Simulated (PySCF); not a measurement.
Choosing a molecule for a target property.

All species are isolated and taken at one optimised geometry, non-relativistic unless stated; the electronic structure was computed with PySCF and density fitting.

Dipoles, sizes and rotational constants follow the conformer. The torsions of the flexible species, by atom-mapped SMILES:
- `[SiH3:1][S:2][c:3]1[cH:4][cH:5][n:6][cH:7][cH:8]1`: Si1–S2–C3–C4 179°
- `[NH2:1][BH:2][B:3]([F:4])[F:5]`: N1–B2–B3–F4 -88°, H–N1–B2–B3 -179°, H–N1–B2–B3 0°
- `[CH2:1]=[C:2]([CH3:3])[CH2:4][CH2:5][C:6]([CH3:7])=[O:8]`: C1–C2–C4–C5 115°, C2–C4–C5–C6 179°, C4–C5–C6–C7 174°
- `[Cl:1][C:2]([Cl:3])([Cl:4])[SiH2:5][O:6][GeH3:7]`: Cl1–C2–Si5–O6 -62°, C2–Si5–O6–Ge7 39°

Question: Wanted: HOMO energy between -13 eV and -10 eV (wB97X-D/def2-SVPD) and static isotropic polarisability below 70 au (wB97X-D/def2-SVPD), at PBE0-D3(BJ)/def2-SVP geometries. Which candidate meets both?
A. `CC(=C)CCC(=O)C`
B. `Cl[Se](Cl)(Cl)Cl`
C. `[SiH3]Sc1ccncc1`
D. `FC1=C[Se]CC1`
E. `NBB(F)F`
F. `C1=CC=C[CH+]C1`
G. `CC(C)=O`

Answer: E. Computed values:
| species | HOMO energy | static isotropic polarisability |
| --- | --- | --- |
| C1=CC=C[CH+]C1 | -15.09 eV | 62.8 au |
| NBB(F)F | -10.60 eV | 37.5 au |
| Cl[Se](Cl)(Cl)Cl | -10.27 eV | 99.9 au |
| CC(C)=O | -9.25 eV | 41.3 au |
| CC(=C)CCC(=O)C | -8.92 eV | 89.0 au |
| [SiH3]Sc1ccncc1 | -8.82 eV | 112.9 au |
| FC1=C[Se]CC1 | -7.62 eV | 72.0 au |

Question: Wanted: lowest triplet excitation (Tamm–Dancoff) above 5 eV (TDA wB97X-D/def2-SVPD) and electronic spatial extent ⟨r²⟩ about the centre of nuclear charge below 2000 bohr² (wB97X-D/def2-SVPD), at PBE0-D3(BJ)/def2-SVP geometries. Which candidate meets both?
A. `[SiH3]Sc1ccncc1`
B. `CC(C)=O`
C. `B(N)B(F)F`
D. `ClC(Cl)(Cl)[SiH2][O][GeH3]`
E. `[Se](Cl)(Cl)(Cl)Cl`

Answer: C. Computed values:
```csv
species,lowest triplet excitation (Tamm–Dancoff),electronic spatial extent ⟨r²⟩ about the centre of nuclear charge
[Se](Cl)(Cl)(Cl)Cl,2.93 eV,1317 bohr²
CC(C)=O,3.97 eV,292 bohr²
[SiH3]Sc1ccncc1,4.11 eV,1551 bohr²
ClC(Cl)(Cl)[SiH2][O][GeH3],5.67 eV,2388 bohr²
B(N)B(F)F,5.91 eV,465 bohr²
```

Question: Wanted: dipole moment between 1 D and 2.6 D (wB97X-D/def2-SVPD) and lowest singlet excitation below 4.3 eV (TDDFT wB97X-D/def2-SVPD), at PBE0-D3(BJ)/def2-SVP geometries. Which candidate meets both?
A. `Cl[Se](Cl)(Cl)Cl`
B. `S(c1ccncc1)[SiH3]`
C. `CC(C)=O`
D. `FC1=C[Se]CC1`

Answer: D. Computed values:
```
          species  dipole moment  lowest singlet excitation
 Cl[Se](Cl)(Cl)Cl         0.30 D                    3.24 eV
     FC1=C[Se]CC1         1.54 D                    4.02 eV
S(c1ccncc1)[SiH3]         2.07 D                    5.10 eV
          CC(C)=O         3.16 D                    4.51 eV
```

Question: Wanted: HOMO–LUMO gap between 10.8 eV and 11.5 eV (wB97X-D/def2-SVPD) and vertical ionisation energy below 13 eV (ΔSCF wB97X-D/def2-SVPD), at PBE0-D3(BJ)/def2-SVP geometries. Which candidate meets both?
A. `[SiH3]SC1=CC=NC=C1`
B. `CC(C)=O`
C. `NBB(F)F`
D. `ClC(Cl)(Cl)[SiH2][O][GeH3]`
E. `C1=C[CH+]CC=C1`

Answer: D. Computed values:
```csv
species,HOMO–LUMO gap,vertical ionisation energy
C1=C[CH+]CC=C1,8.28 eV,15.32 eV
[SiH3]SC1=CC=NC=C1,9.45 eV,8.91 eV
CC(C)=O,10.64 eV,9.73 eV
ClC(Cl)(Cl)[SiH2][O][GeH3],11.00 eV,10.34 eV
NBB(F)F,12.00 eV,11.23 eV
```

Cost: 8 timed runs behind this (TDDFT wB97X-D/def2-SVPD; inputs of 5 to 20 atoms) took 18 s to 10 min of wall time each (median 34 s), on one thread of various Arm Neoverse and Intel Xeon processors (where recorded). Some hosts were shared, so the times are rough.
